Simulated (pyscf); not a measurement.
## Routes from H₃C–CH₂–SiH₂–Cl + H atom (H•)

Candidate steps break at most two bonds and form at most two. Each was searched with GFN2-xTB (tblite) first. Optimised with ωB97X-D3(BJ)/def2-SVP in PySCF. Energies: ωB97M-D3(BJ)/def2-TZVP, kcal/mol, from the separated reactants, doublet surface; ΔG‡ with ideal gas, 1 atm, RRHO with modes under 100 cm⁻¹ raised to 100, one conformer, R ln 2 for chiral ones without a mode under 150 cm⁻¹.

| products | type | ΔE‡ | ΔE | ΔG‡ 298 K | ΔG‡ 900 K | ν‡ (cm⁻¹) |
|---|---|---|---|---|---|---|
| H₃C–CH₂–SiH₂–Cl + H• | substitution at Si | 11.7 | 0.0 | 19.4 | 35.6 | 404i |
| CH₃• + H₃C–SiH₂–Cl | substitution at C | 33.2 | -15.0 | 40.4 | 56.1 | 1409i |

Abstraction by the radical was not located in this set and often lies lower. Plain bond fissions and candidates not yet searched are not listed, and one of them may be faster. Each barrier is that of the saddle found; lower ones may exist.
